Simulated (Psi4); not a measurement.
**BSiH3 (SMILES B[SiH]) at UCCSD/aug-cc-pV(D+d)Z**

What is the vertical electron affinity of BSiH3 at UCCSD/aug-cc-pV(D+d)Z? The job is set up through a Python script.

Program for the calculation: Psi4 1.11.

### Step 1. The structure to begin with

BSiH3 has 5 atoms, charge 0, and is taken as a triplet. As SMILES, `B[SiH]`. The coordinates come from a GFN2-xTB relaxation.

Bond lengths: B1–Si2 1.878 Å, B1–H3 1.179 Å, B1–H4 1.176 Å, Si2–H5 1.476 Å. Angles: B1–Si2–H5 134.9°, Si2–B1–H3 120.6°, Si2–B1–H4 121.0°, H3–B1–H4 118.4°.

### Step 2. A single-point energy at UCCSD/aug-cc-pV(D+d)Z

run.py

```python
import psi4

psi4.set_memory('1600 MB')
psi4.set_num_threads(1)
psi4.set_output_file('run.log', False)

mol = psi4.geometry("""
0 3
B     -0.206730    -0.708170     0.126670
Si     0.760780     0.829450    -0.350440
H     -1.303690    -0.620750     0.549520
H      0.263590    -1.779740     0.010050
H      0.486040     2.279200    -0.335800
""")

psi4.set_options(dict(basis='aug-cc-pV(D+d)Z', reference='uhf', freeze_core=True, scf_type='pk'))

energy_value, wavefunction = psi4.energy("ccsd", return_wfn=True)
print(f'total energy {energy_value:.8f} hartree = {energy_value * 27.211386:.5f} eV')
for k, v in sorted(psi4.core.scalar_variables().items()):
    print(f'{k:45s} {v:18.10f}')
```

Run with:

```
$ python run.py
```

run.log:

```text
[...]
  Running in c1 symmetry.
[...]
  Nuclear repulsion =   36.160537721189336
[...]
  Multiplicity = 3
[...]
  Nalpha       = 12
  Nbeta        = 10
[...]
    Number of basis functions: 82
[...]
   @UHF iter   1:  -315.19766432386683   -7.73662e-01   2.97360e-03 ADIIS/DIIS
[...]
   @UHF iter  13:  -315.27001389763473   -1.96110e-11   9.89892e-09 DIIS
[...]
   @S^2 Observed:                2.010130344E+00
[...]
    Orbital Energies [Eh]
    ---------------------
    Alpha Occupied:
       1A    -68.789364     2A     -7.611400     3A     -6.142592
       4A     -4.252145     5A     -4.251771     6A     -4.242056
       7A     -0.773914     8A     -0.644601     9A     -0.512734
      10A     -0.472389    11A     -0.341781    12A     -0.322362
    Alpha Virtual:
      13A      0.042456    14A      0.044737    15A      0.046062
      16A      0.053083    17A      0.070044    18A      0.073720
      19A      0.082713    20A      0.105747    21A      0.112934
      22A      0.113174    23A      0.140757    24A      0.157451
      25A      0.181201    26A      0.187249    27A      0.201098
[...]
  @UHF Final Energy:  -315.27001389763473
   => Energetics <=
    Nuclear Repulsion Energy =             36.1605377211893355
    One-Electron Energy =                -507.0389182319800625
    Two-Electron Energy =                 155.6083666131560506
    Total Energy =                       -315.2700138976347262
  UHF NO Occupations:
  HONO-2 :   10  A 1.9957030
  HONO-1 :   11  A 1.0000000
[...]
 Multipole Moments:
 ------------------------------------------------------------------------------------
     Multipole            Electronic (a.u.)      Nuclear  (a.u.)        Total (a.u.)
 ------------------------------------------------------------------------------------
 L = 1.  Multiply by 2.5417464519 to convert [e a0] to [Debye]
 Dipole X            :          1.1493836           -1.1315862            0.0177974
 Dipole Y            :          0.3275571           -0.1045807            0.2229764
 Dipole Z            :         -0.4685954            0.4477001           -0.0208953
 Magnitude           :                                                    0.2246594
[...]
      * MP2 total energy                      = -315.427307928333903
[...]
      * CCSD total energy                     = -315.464732987744412
```

Standard output:

```text
total energy -315.46473299 hartree = -8584.23262 eV
CC D1 DIAGNOSTIC                                    0.0000000000
CC D2 DIAGNOSTIC                                    0.0000000000
CC NEW D1 DIAGNOSTIC                                0.0000000000
CC T1 DIAGNOSTIC                                    0.0317343416
CCSD CORRELATION ENERGY                            -0.1947190901
CCSD DOUBLES ENERGY                                -0.1947190901
CCSD ITERATIONS                                    17.0000000000
CCSD OPPOSITE-SPIN CORRELATION ENERGY              -0.1617687274
CCSD SAME-SPIN CORRELATION ENERGY                  -0.0329503627
CCSD SINGLES ENERGY                                 0.0000000000
CCSD TOTAL ENERGY                                -315.4647329877
CURRENT CORRELATION ENERGY                         -0.1947190901
CURRENT ENERGY                                   -315.4647329877
CURRENT REFERENCE ENERGY                         -315.2700138976
DD SOLVATION ENERGY                                 0.0000000000
HF KINETIC ENERGY                                 315.4171548733
HF POTENTIAL ENERGY                              -630.6871687710
HF TOTAL ENERGY                                  -315.2700138976
HF VIRIAL RATIO                                     1.9995335036
MP2 CORRELATION ENERGY                             -0.1572940307
MP2 DOUBLES ENERGY                                 -0.1572940307
MP2 OPPOSITE-SPIN CORRELATION ENERGY               -0.1276138711
MP2 SAME-SPIN CORRELATION ENERGY                   -0.0296801596
MP2 SINGLES ENERGY                                 -0.0000000000
MP2 TOTAL ENERGY                                 -315.4273079283
NUCLEAR REPULSION ENERGY                           36.1605377212
ONE-ELECTRON ENERGY                              -507.0389182320
PCM POLARIZATION ENERGY                             0.0000000000
PE ENERGY                                           0.0000000000
SCF ITERATION ENERGY                             -315.2700138976
SCF ITERATIONS                                     13.0000000000
SCF TOTAL ENERGY                                 -315.2700138976
TWO-ELECTRON ENERGY                               155.6083666132
```

Wall time 28 s (1 thread of Intel Xeon at 2.60GHz (Ice Lake), shared host); peak memory 0.63 GiB.

### Step 3. The doublet anion

bh3si.xyz

```xyz
5
BH3Si
B     -0.206730    -0.708170     0.126670
Si     0.760780     0.829450    -0.350440
H     -1.303690    -0.620750     0.549520
H      0.263590    -1.779740     0.010050
H      0.486040     2.279200    -0.335800
```

calc.py

```python
import psi4

psi4.set_memory(1600000000)
psi4.set_num_threads(1)
psi4.core.set_output_file('output.dat', False)

with open('bh3si.xyz') as f:
    atoms = ''.join(f.readlines()[2:])
geom = psi4.geometry('-1 2\n' + atoms + '')

psi4.set_options({
    'reference': 'uhf',
    'freeze_core': True,
    'scf_type': 'pk',
})

e_tot = psi4.energy('ccsd/aug-cc-pV(D+d)Z', molecule=geom)
print('E =', round(e_tot, 9))
```

Run with:

```
$ python calc.py
```

output.dat:

```text
[...]
  Running in c1 symmetry.
[...]
  Nuclear repulsion =   36.160537721189336
[...]
  Multiplicity = 2
[...]
  Nalpha       = 12
  Nbeta        = 11
[...]
    Number of basis functions: 82
[...]
   @UHF iter   1:  -315.11245948857584   -6.88458e-01   5.11127e-03 DIIS/ADIIS
[...]
   @UHF iter  18:  -315.28470543305912   -1.75078e-11   9.65257e-09 DIIS
[...]
   @S^2 Observed:                1.025224700E+00
[...]
    Orbital Energies [Eh]
    ---------------------
    Alpha Occupied:
       1A    -68.562942     2A     -7.373999     3A     -5.914167
       4A     -4.024112     5A     -4.020311     6A     -4.015533
       7A     -0.529357     8A     -0.425803     9A     -0.292932
      10A     -0.247636    11A     -0.124398    12A     -0.070384
    Alpha Virtual:
      13A      0.144335    14A      0.153066    15A      0.167657
      16A      0.186343    17A      0.189696    18A      0.200454
      19A      0.212788    20A      0.222535    21A      0.263276
      22A      0.266948    23A      0.296096    24A      0.317757
      25A      0.374017    26A      0.379929    27A      0.380217
[...]
  @UHF Final Energy:  -315.28470543305912
   => Energetics <=
    Nuclear Repulsion Energy =             36.1605377211893355
    One-Electron Energy =                -511.9552666549225250
    Two-Electron Energy =                 160.5100235006741229
    Total Energy =                       -315.2847054330591163
  UHF NO Occupations:
  HONO-2 :   10  A 1.9972280
  HONO-1 :   11  A 1.8561668
[...]
 Multipole Moments:
 ------------------------------------------------------------------------------------
     Multipole            Electronic (a.u.)      Nuclear  (a.u.)        Total (a.u.)
 ------------------------------------------------------------------------------------
 L = 1.  Multiply by 2.5417464519 to convert [e a0] to [Debye]
 Dipole X            :          1.2790155           -1.1315862            0.1474294
 Dipole Y            :          0.6253209           -0.1045807            0.5207401
 Dipole Z            :         -0.5390374            0.4477001           -0.0913372
 Magnitude           :                                                    0.5488608
[...]
      * MP2 total energy                      = -315.477096680006355
[...]
      * CCSD total energy                     = -315.517804481118105
```

The script printed:

```text
E = -315.517804481
```

Run time: 35 s. Hardware: 1 thread of Intel Xeon at 2.60GHz (Ice Lake), shared host; peak memory 0.6 GiB.

### Step 4. What came out

At UCCSD/aug-cc-pV(D+d)Z, 6 core orbitals frozen:

```
                                                                 quantity          value
                                              triplet BSiH3: total energy  -315.46473 Eh
triplet BSiH3: HOMO energy (Hartree–Fock orbitals) (highest over α and β)       -8.77 eV
 triplet BSiH3: LUMO energy (Hartree–Fock orbitals) (lowest over α and β)        0.18 eV
               triplet BSiH3: correlation energy (6 core orbitals frozen)     -194.7 mEh
                         triplet BSiH3: ⟨S²⟩ of the reference determinant          2.010
                                             triplet BSiH3: T1 diagnostic          0.032
                                              doublet anion: total energy  -315.51780 Eh
doublet anion: HOMO energy (Hartree–Fock orbitals) (highest over α and β)       -1.39 eV
 doublet anion: LUMO energy (Hartree–Fock orbitals) (lowest over α and β)        3.93 eV
               doublet anion: correlation energy (6 core orbitals frozen)     -233.1 mEh
                         doublet anion: ⟨S²⟩ of the reference determinant          1.025
                                             doublet anion: T1 diagnostic          0.073
                        vertical electron affinity (to the doublet anion)       1.444 eV
```

At fixed nuclei the extra electron is bound by 1.44 eV (33 kcal/mol). ⟨S²⟩ (doublet anion) is 1.03 where a pure doublet has 0.75: the reference is spin-contaminated. The T1 diagnostic (doublet anion) of 0.073 is above the customary mark for such species, so a single reference may not serve.
